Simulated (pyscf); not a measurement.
F–SiH₂• + :N–F [triplet] -> F–N•–F + SiH₂ [singlet], an atom transfer (doublet surface; F–Si broken, F–N formed). Single points on ωB97X-D3(BJ)/def2-SVP structures (PySCF, gas phase). Correlated levels are frozen-core, on RHF or UHF. ΔMP2 is the change of the MP2 total energy from the triple- to the quadruple-zeta basis. Energies in kcal/mol from the separated reactants.

Small-basis levels: PySCF, no dispersion term, spherical d functions. GFN2-xTB: tblite. Open shells are spin-unrestricted. 

```csv
level,barrier,reaction energy
BP86/6-31G*,35.9,+47.5
B3LYP/STO-3G,6.2,+27.0
B3LYP/3-21G,…,+52.4
B3LYP/LANL2DZ,44.9,+54.3
B3LYP/6-31G*,48.2,+54.2
M06-2X/6-31G*,57.3,+57.8
PBE/def2-SVP,…,+48.1
B3LYP/def2-SVP,50.3,+54.0
GFN2-xTB,34.5,+41.4
CCSD(T)/def2-TZVPP + ΔMP2(QZVPP),…,+60.9
```

Problem. What belongs in the gaps?

Solution. 
- B3LYP/3-21G, barrier: 30.3
- PBE/def2-SVP, barrier: 36.6
- CCSD(T)/def2-TZVPP + ΔMP2(QZVPP), barrier: 66.3

Against the last row the barrier runs from -60.0 (B3LYP/STO-3G) to -9.0 kcal/mol (M06-2X/6-31G*). At BP86/6-31G*, B3LYP/STO-3G, B3LYP/3-21G, B3LYP/LANL2DZ, B3LYP/6-31G*, M06-2X/6-31G*, PBE/def2-SVP, B3LYP/def2-SVP, GFN2-xTB this geometry lies under one side, so the entry may be no barrier of that level: it is a single point on another level's saddle. CCSD(T)/def2-TZVPP + ΔMP2(QZVPP) has limits of its own. One saddle was located; it need not be the lowest between these sides. The angle at the transferred F is 129°: a bent transfer. The CCSD(T) − MP2 part came from the unnamed code, without density fitting, on the same reference. An unrestricted DFT solution here is markedly spin-contaminated. An open-shell T1 diagnostic exceeds 0.045. A UHF reference is spin-contaminated (<S²> up to 1.67), which harms MP2 most and leaves the CCSD(T) barrier uncertain too.
